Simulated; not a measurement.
System: HgS (P3₂21, No. 154). Method: BLYP (plane waves, PAW).

Numerical settings: plane-wave cutoff 520 eV, 12×12×4 k mesh (along the axes of the cell as run), Fermi–Dirac smearing 0.01 eV, scalar-relativistic PAW data made under PBE.

The cell is scaled about its equilibrium volume:

Shape and atoms are relaxed at each volume.

```json
[
 {"V (Å³/atom)": "34.415", "P (GPa)": "0.10", "direct gap at Γ (eV)": "1.898", "c (Å)": "10.085", "a (Å)": "4.862"},
 {"V (Å³/atom)": "35.132", "P (GPa)": "0.05", "direct gap at Γ (eV)": "1.919", "c (Å)": "10.098", "a (Å)": "4.910"},
 {"V (Å³/atom)": "35.849", "P (GPa)": "0.00", "direct gap at Γ (eV)": "1.937", "c (Å)": "10.121", "a (Å)": "4.954"},
 {"V (Å³/atom)": "36.566", "P (GPa)": "-0.03", "direct gap at Γ (eV)": "1.956", "c (Å)": "10.143", "a (Å)": "4.998"},
 {"V (Å³/atom)": "37.283", "P (GPa)": "-0.06", "direct gap at Γ (eV)": "1.974", "c (Å)": "10.145", "a (Å)": "5.046"}
]
```

A straight line through the gaps at Γ against ln V gives a volume deformation potential dE_g(Γ)/d ln V of 0.9 eV: the gap at Γ narrows under compression.

Note: the equilibrium volume, 35.849 Å³/atom, is far above the published cell's 23.549 Å³/atom. BLYP was run without a dispersion correction, so it lacks the attraction that helps to hold cinnabar's chains together. The pressures and the gap's slope belong to this expanded cell, not to the crystal at its published volume.

Spin–orbit coupling is not included.
